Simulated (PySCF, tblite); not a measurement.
# C₄H₇N: deprotonation

Wanted: deprotonation for C₄H₇N (`CCCC#N`).

Computed with tblite 0.8.0 and PySCF 2.14.0 and routines of our own; the level stands in each step. Atoms count from 0.

## Step 1: The starting structure

12 atoms, charge 0, multiplicity 1; geometry from: start built from the parent or by distance geometry.

## Step 2: Geometry optimisation with GFN2-xTB

The job: settings as JSON, then the geometry in Å.

```
{"job": {"kind": "relax", "xc": "GFN2-xTB", "basis": "xTB"}, "charge": 0, "multiplicity": 1}
C     -1.549300    -0.349200    -0.001400
C     -0.084600    -0.554300     0.176900
C      0.740500     0.699100    -0.089300
C      2.159500     0.498000     0.079300
N      3.295900     0.305100     0.262700
H     -2.126900    -1.266200     0.209800
H     -1.937700     0.444800     0.662200
H     -1.775000    -0.038900    -1.021900
H      0.268800    -1.382800    -0.457900
H      0.099900    -0.895700     1.235300
H      0.381000     1.512500     0.559200
H      0.530200     1.026100    -1.122800
```

On the command line:

```console
$ OMP_NUM_THREADS=1 python redox_run.py task.json out
```

One launch serves the whole session: the jobs run in the order shown.

What it wrote:

```text
step      E/eV     max force
  0    -408.50631    2.917
  1    -408.36308    9.571
  2    -408.59405    1.029
  3    -408.60384    0.420
  4    -408.60809    0.309
  5    -408.61349    0.357
  6    -408.61444    0.135
  7    -408.61479    0.048
  8    -408.61499    0.085
  9    -408.61512    0.063
 10    -408.61516    0.022
 11    -408.61518    0.018
 12    -408.61520    0.031
 13    -408.61522    0.030
 14    -408.61523    0.013
 15    -408.61524    0.009
```

Relaxation path: (the energy doesn't fall at every step)

```csv
step,energy from step 0 (eV),largest force (eV/Å)
0,0.0000,2.9174
1,0.1432,9.5710
2,-0.0877,1.0290
3,-0.0975,0.4198
4,-0.1018,0.3095
5,-0.1072,0.3566
6,-0.1081,0.1353
7,-0.1085,0.0475
8,-0.1087,0.0855
9,-0.1088,0.0632
10,-0.1089,0.0217
11,-0.1089,0.0183
12,-0.1089,0.0313
13,-0.1089,0.0300
14,-0.1089,0.0135
15,-0.1089,0.0086
```

Close pairs (by a distance rule), those that changed most:

```csv
bond,before (Å),after (Å),change (Å)
C1–H9,1.127,1.092,-0.035
C0–C1,1.490,1.523,+0.033
C3–N4,1.167,1.143,-0.024
C0–H6,1.105,1.088,-0.017
C0–H5,1.104,1.087,-0.017
C2–H11,1.104,1.094,-0.010
C1–C2,1.524,1.534,+0.010
C1–H8,1.102,1.092,-0.010
```

The end geometry stands in the next job.

## Step 3: Vibrational analysis with GFN2-xTB

The job: settings as JSON, then the geometry in Å.

```
{"job": {"kind": "ir", "xc": "GFN2-xTB", "basis": "xTB"}, "charge": 0, "multiplicity": 1}
C     -1.565461    -0.343712    -0.002883
C     -0.073682    -0.574118     0.199590
C      0.724255     0.702421    -0.095441
C      2.135935     0.492273     0.093577
N      3.254330     0.312570     0.247818
H     -2.120355    -1.255024     0.205504
H     -1.927380     0.437318     0.662704
H     -1.772550    -0.044028    -1.028241
H      0.269753    -1.373623    -0.460339
H      0.115823    -0.886671     1.228725
H      0.404037     1.509861     0.569663
H      0.557691     1.021363    -1.128601
```

What it wrote:

```text
mode    cm-1     km/mol
  1      82.9      4.11
  2     159.1      6.48
  3     233.4      0.07
  4     349.3      0.95
  5     388.0      4.16
  6     525.6      4.66
  7     775.7     14.27
  8     883.3      0.08
  9     917.1      3.60
 10    1016.5      6.50
 11    1069.7      4.21
 12    1089.6      0.88
 13    1112.0     11.02
 14    1210.3      0.18
 15    1263.4      5.26
 16    1265.1      0.00
 17    1347.9      8.74
 18    1418.8      1.98
 19    1430.8      5.93
 20    1492.0      0.36
 21    1502.4      2.47
 22    1502.7      3.93
 23    2414.6    205.63
 24    2951.4      7.37
 25    2964.1      9.24
 26    2981.5     35.47
 27    2993.7     25.35
 28    3031.1     51.93
 29    3034.6     39.75
 30    3046.0     28.19
ZPE 265.884  H(298)-E 284.151  G(298)-E 189.995 kJ/mol  S 315.80 J/(mol K)
```

The strongest bands and the atoms that carry them (share of the mass-weighted mode):

```csv
cm⁻¹,km/mol,atoms
776,14.3,"H8 24 %, H9 24 %, H10 15 %, H11 15 %"
1112,11.0,"C1 26 %, C2 25 %, H5 13 %"
2415,205.6,"C3 60 %, N4 39 %"
2982,35.5,"H9 43 %, H8 41 %"
2994,25.4,"H8 47 %, H9 45 %"
3031,51.9,"H7 46 %, H6 43 %"
3035,39.8,"H6 46 %, H7 42 %"
3046,28.2,H5 89 %
```

## Step 4: Relaxing the molecule at PBE0-D3(BJ)/ma-def2-SVP

Settings changed since step 3:

```diff
@@ -1,2 +1,2 @@
-{"job": {"kind": "ir", "xc": "GFN2-xTB", "basis": "xTB"}, "charge": 0, "multiplicity": 1}
+{"job": {"xc": "PBE0", "basis": "ma-def2-SVP", "d3": "d3bj", "grid": 1, "kind": "geom"}, "charge": 0, "multiplicity": 1}
 C     -1.565461    -0.343712    -0.002883
```

What it wrote:

```text
step   0  E = -210.97804595  max force = 0.035856
step   1  E = -210.97964166  max force = 0.002300
step   2  E = -210.97965949  max force = 0.000246
step   3  E = -210.97965909  max force = 0.000134
optimisation converged
```

It took 17 s on 1 thread of Arm Neoverse V1, shared host.

Relaxation path:

```csv
step,energy from step 0 (eV),largest force component (eV/Å)
0,0.0000,1.8438
1,-0.0434,0.1183
2,-0.0439,0.0126
3,-0.0439,0.0069
```

Distances of close pairs at the start and the end, largest changes first:

```csv
bond,before (Å),after (Å),change (Å)
C2–C3,1.440,1.458,+0.018
C3–N4,1.143,1.157,+0.014
C0–H6,1.088,1.102,+0.013
C0–H7,1.088,1.102,+0.013
C0–H5,1.087,1.100,+0.013
C1–H8,1.092,1.102,+0.010
C1–H9,1.092,1.102,+0.010
C2–H11,1.094,1.103,+0.009
```

The next job starts from the end point, and lists it.

```csv
at the end point,value
point group (found at 0.08 Å tolerance),Cs
"rotational constants (GHz, main isotopes)","24.000, 2.262, 2.150"
dipole moment (D),4.29
```

## Step 5: Single point (C₄H₇N): M06-2X/ma-def2-TZVP

Geometry: PBE0-D3(BJ)/ma-def2-SVP.

The job: settings as JSON, then the geometry in Å.

```
{"job": {"kind": "sp", "xc": "M06-2X", "basis": "ma-def2-TZVP", "grid": 3}, "charge": 0, "multiplicity": 1}
C     -1.572311    -0.351897    -0.005475
C     -0.082827    -0.572004     0.197358
C      0.728773     0.694362    -0.089450
C      2.162594     0.510207     0.096556
N      3.297449     0.342284     0.249824
H     -2.139670    -1.270566     0.204001
H     -1.957564     0.435627     0.661387
H     -1.797818    -0.051217    -1.040884
H      0.276015    -1.382723    -0.456825
H      0.117717    -0.899277     1.230162
H      0.402692     1.518793     0.566677
H      0.560106     1.034468    -1.125034
```

What it wrote:

```text
coarse grid: 43144 points
cycle   1  E = -211.3037832707  dE =  5.679e-01  |g| = 4.529e-01  |ddm| = 2.618e+00
cycle   2  E = -211.2275101005  dE =  7.627e-02  |g| = 7.877e-01  |ddm| = 1.114e+00
cycle   3  E = -211.3583310397  dE = -1.308e-01  |g| = 4.982e-02  |ddm| = 5.363e-01
cycle   4  E = -211.3587893465  dE = -4.583e-04  |g| = 3.420e-02  |ddm| = 1.082e-01
cycle   5  E = -211.3590712371  dE = -2.819e-04  |g| = 4.129e-03  |ddm| = 3.642e-02
cycle   6  E = -211.3590759242  dE = -4.687e-06  |g| = 1.808e-03  |ddm| = 8.571e-03
final grid: 139032 points
cycle   7  E = -211.3601981803  dE = -8.100e-06  |g| = 2.021e-03  |ddm| = 3.166e-02
cycle   8  E = -211.3601977288  dE =  4.515e-07  |g| = 2.615e-03  |ddm| = 4.240e-03
cycle   9  E = -211.3601990283  dE = -1.300e-06  |g| = 5.916e-04  |ddm| = 2.079e-03
cycle  10  E = -211.3601991042  dE = -7.584e-08  |g| = 1.087e-04  |ddm| = 4.517e-04
cycle  11  E = -211.3601991070  dE = -2.852e-09  |g| = 2.554e-05  |ddm| = 2.094e-04
converged SCF energy = -211.3601991070
```

It took 24 s on 1 thread of Arm Neoverse V1, shared host; peak memory 0.7 GiB.

Orbitals, density, ELF and potential are computed afterwards from the orbital file.

Frontier orbitals at M06-2X/ma-def2-TZVP, with the share of their density that lies nearest to each atom:

```csv
orbital,energy (eV),lies on
HOMO,-10.59,"N4 45 %; C3 26 %; C1, C2 about 8 % each"
LUMO,-0.16,"4 H atoms about 16 % each; H5 10 %; H8, H9 about 7 % each"
```

ELF in a plane through or near 6 of the atoms.

Ten even steps from '0' (0.00) to '9' (1.00):
```
0000000000000000000000000000
0000000000000000000000000000
0000000000000000000000000000
0000000000000000000000000000
0000000000011000000000000000
0000000000133200011000000000
0000001100255300122100000000
0000124443455410355300000000
0002456767752522556410000000
0015777831935967661542000000
0037884843868828724885100000
0048977775525384869999400000
0038997776203544349999500000
0016887653002554107998100000
0003676431001342003895000000
0000122100000110000110000000
0000000000000000000000000000
0000000000000000000000000000
0000000000000000000000000000
0000000000000000000000000000
```
The map spans 11.8 Å across and 7.6 Å up, centred on the molecule. Atoms in the plane (x, y in Å): C0 (1.6, 0.1), C1 (0.2, -0.6), C2 (-0.9, 0.5), C3 (-2.2, -0.1), N4 (-3.3, -0.5), H5 (2.4, -0.7).

On the surface of density 0.002 e/bohr³ the electrostatic potential runs from -1.84 V near N4 to 1.34 V near H11.

## Step 6: Geometry optimisation with GFN2-xTB

This step treats C₄H₆N−, `CCC=C=[N-]`.

The job: settings as JSON, then the geometry in Å.

```
{"job": {"kind": "relax", "xc": "GFN2-xTB", "basis": "xTB"}, "charge": -1, "multiplicity": 1}
C     -1.556100    -0.358000    -0.010800
C     -0.093600    -0.563300     0.174300
C      0.746200     0.686700    -0.086300
C      2.160100     0.524800     0.076000
N      3.294200     0.338400     0.261200
H     -2.150700    -1.272300     0.195200
H     -1.957100     0.441500     0.650400
H     -1.786400    -0.042200    -1.035900
H      0.285000    -1.389600    -0.458100
H      0.108400    -0.902000     1.235500
H      0.553200     1.030500    -1.131900
```

What it wrote:

```text
step      E/eV     max force
  0    -398.48977    3.161
  1    -398.53788    4.425
  2    -398.64349    0.765
  3    -398.66309    0.438
  4    -398.68191    0.322
  5    -398.70168    0.536
  6    -398.71678    0.555
  7    -398.72827    0.369
  8    -398.73550    0.315
  9    -398.74268    0.318
 10    -398.74850    0.248
 11    -398.75253    0.170
 12    -398.75525    0.166
 13    -398.75735    0.140
 14    -398.75905    0.124
 15    -398.76037    0.110
 16    -398.76169    0.129
 17    -398.76339    0.124
 18    -398.76536    0.127
 19    -398.76732    0.110
 20    -398.76931    0.134
 21    -398.77145    0.144
 22    -398.77358    0.137
 23    -398.77540    0.110
 24    -398.77675    0.090
 25    -398.77778    0.083
 26    -398.77872    0.100
 27    -398.77965    0.078
 28    -398.78048    0.085
 29    -398.78117    0.089
 30    -398.78182    0.090
 31    -398.78260    0.161
 32    -398.78351    0.094
 33    -398.78445    0.075
 34    -398.78536    0.092
 35    -398.78644    0.113
 36    -398.78788    0.167
 37    -398.78943    0.177
 38    -398.79119    0.141
 39    -398.79284    0.135
 40    -398.79500    0.200
 41    -398.79762    0.345
 42    -398.80032    0.278
 43    -398.80272    0.306
 44    -398.80498    0.160
 45    -398.80642    0.180
 46    -398.80795    0.210
 47    -398.80978    0.164
 48    -398.81252    0.218
 49    -398.81380    0.148
 50    -398.81492    0.190
 51    -398.81590    0.172
 52    -398.81686    0.225
 53    -398.81808    0.177
 54    -398.81902    0.181
 55    -398.81997    0.210
 56    -398.82102    0.136
 57    -398.82197    0.220
 58    -398.82037    0.701
 59    -398.82383    0.352
 60    -398.82645    0.136
 61    -398.82827    0.219
 62    -398.82891    0.317
 63    -398.83024    0.151
 64    -398.83107    0.095
 65    -398.83236    0.074
 66    -398.83323    0.082
 67    -398.83416    0.184
 68    -398.83491    0.155
 69    -398.83556    0.157
 70    -398.83626    0.123
 71    -398.83734    0.071
 72    -398.83850    0.061
 73    -398.83901    0.118
 74    -398.83926    0.114
 75    -398.83949    0.047
 76    -398.83965    0.030
 77    -398.83984    0.075
 78    -398.83998    0.037
 79    -398.84005    0.030
 80    -398.84012    0.024
 81    -398.84024    0.044
 82    -398.84040    0.064
 83    -398.84058    0.074
 84    -398.84075    0.066
 85    -398.84094    0.053
 86    -398.84116    0.050
 87    -398.84141    0.061
 88    -398.84168    0.067
 89    -398.84192    0.043
 90    -398.84210    0.054
 91    -398.84220    0.037
 92    -398.84227    0.029
 93    -398.84231    0.014
 94    -398.84235    0.011
 95    -398.84237    0.007
```

Along the way: (not every step is listed)

```csv
step,energy from step 0 (eV),largest force (eV/Å)
0,0.0000,3.1614
1,-0.0481,4.4254
2,-0.1537,0.7650
3,-0.1733,0.4377
4,-0.1921,0.3224
5,-0.2119,0.5356
6,-0.2270,0.5551
7,-0.2385,0.3691
8,-0.2457,0.3151
16,-0.2719,0.1294
24,-0.2870,0.0905
32,-0.2937,0.0940
40,-0.3052,0.2005
48,-0.3227,0.2180
56,-0.3312,0.1364
64,-0.3413,0.0951
72,-0.3487,0.0608
80,-0.3503,0.0242
88,-0.3519,0.0665
90,-0.3523,0.0535
91,-0.3524,0.0368
92,-0.3525,0.0293
93,-0.3525,0.0144
94,-0.3526,0.0110
95,-0.3526,0.0071
```

Distances of close pairs at the start and the end, largest changes first:

```csv
bond,before (Å),after (Å),change (Å)
C2–C3,1.432,1.353,-0.079
C0–C1,1.488,1.549,+0.060
C1–H9,1.132,1.098,-0.034
C1–C2,1.528,1.497,-0.031
C2–H10,1.117,1.092,-0.026
C0–H6,1.112,1.089,-0.023
C0–H5,1.110,1.096,-0.014
C3–N4,1.164,1.177,+0.013
```

The end geometry stands in the next job.

## Step 7: Vibrational analysis with GFN2-xTB

The job: settings as JSON, then the geometry in Å.

```
{"job": {"kind": "ir", "xc": "GFN2-xTB", "basis": "xTB"}, "charge": -1, "multiplicity": 1}
C     -1.407700    -0.178957     0.182425
C     -0.050092    -0.867694    -0.102942
C      1.021091     0.051375    -0.602950
C      1.798058     0.745787     0.260060
N      2.566707     1.276648     0.975846
H     -2.157700    -0.888877     0.548216
H     -1.272897     0.601411     0.930269
H     -1.791368     0.286151    -0.726788
H     -0.242178    -1.675086    -0.832407
H      0.284214    -1.344673     0.827680
H      0.855178     0.488519    -1.589716
```

What it wrote:

```text
mode    cm-1     km/mol
  1      69.3      2.62
  2     178.3      4.66
  3     250.5      3.02
  4     314.3     18.46
  5     438.5     58.88
  6     464.9     18.08
  7     569.3      6.53
  8     794.3      5.31
  9     893.9     10.46
 10     968.1     28.33
 11    1041.7      4.53
 12    1077.8      2.60
 13    1180.2     29.50
 14    1261.3      6.55
 15    1322.0     55.98
 16    1380.9      1.35
 17    1389.4      3.40
 18    1493.7      8.47
 19    1513.0      0.98
 20    1519.8      2.00
 21    2273.2    787.26
 22    2785.4    206.51
 23    2894.3     65.75
 24    2895.8    244.21
 25    2909.2    224.06
 26    2984.1    111.61
 27    3009.4     53.25
ZPE 226.528  H(298)-E 245.079  G(298)-E 150.445 kJ/mol  S 317.40 J/(mol K)
```

The strongest bands and the atoms that carry them (share of the mass-weighted mode):

```csv
cm⁻¹,km/mol,atoms
438,58.9,"C2 48 %, C3 16 %"
1322,56.0,"H8 47 %, H9 28 %, C1 16 %"
2273,787.3,"C3 65 %, N4 31 %"
2785,206.5,H8 92 %
2894,65.8,"H10 52 %, H9 36 %"
2896,244.2,"H9 45 %, H10 41 %"
2909,224.1,"H5 81 %, H9 11 %"
2984,111.6,H7 89 %
```

## Step 8: Optimising the geometry at PBE0-D3(BJ)/ma-def2-SVP

This step treats C4H6N−, `CCC=C=[N-]`.

Settings changed since step 7:

```diff
@@ -1,2 +1,2 @@
-{"job": {"kind": "ir", "xc": "GFN2-xTB", "basis": "xTB"}, "charge": -1, "multiplicity": 1}
+{"job": {"xc": "PBE0", "basis": "ma-def2-SVP", "d3": "d3bj", "grid": 1, "kind": "geom"}, "charge": -1, "multiplicity": 1}
 C     -1.407700    -0.178957     0.182425
```

What it wrote:

```text
step   0  E = -210.37240455  max force = 0.020986
step   1  E = -210.37493378  max force = 0.003218
step   2  E = -210.37504198  max force = 0.000734
step   3  E = -210.37508002  max force = 0.000691
step   4  E = -210.37510367  max force = 0.000393
step   5  E = -210.37510826  max force = 0.000186
optimisation converged
```

Wall time 22 s (1 thread of Arm Neoverse V1, shared host).

Along the way:

```csv
step,energy from step 0 (eV),largest force component (eV/Å)
0,0.0000,1.0791
1,-0.0688,0.1655
2,-0.0718,0.0377
3,-0.0728,0.0355
4,-0.0734,0.0202
5,-0.0736,0.0096
```

Distances of close pairs at the start and the end, largest changes first:

```csv
bond,before (Å),after (Å),change (Å)
C2–C3,1.353,1.383,+0.029
C0–H5,1.096,1.110,+0.014
C0–H6,1.089,1.102,+0.013
C0–H7,1.091,1.103,+0.012
C0–C1,1.549,1.537,-0.012
C1–H9,1.098,1.108,+0.010
C3–N4,1.177,1.187,+0.010
C1–H8,1.105,1.110,+0.005
```

The end geometry stands in the next job.

```csv
at the end point,value
point group (found at 0.08 Å tolerance),C1
"rotational constants (GHz, main isotopes)","14.061, 2.690, 2.469"
```

[end of part 1 of 3]
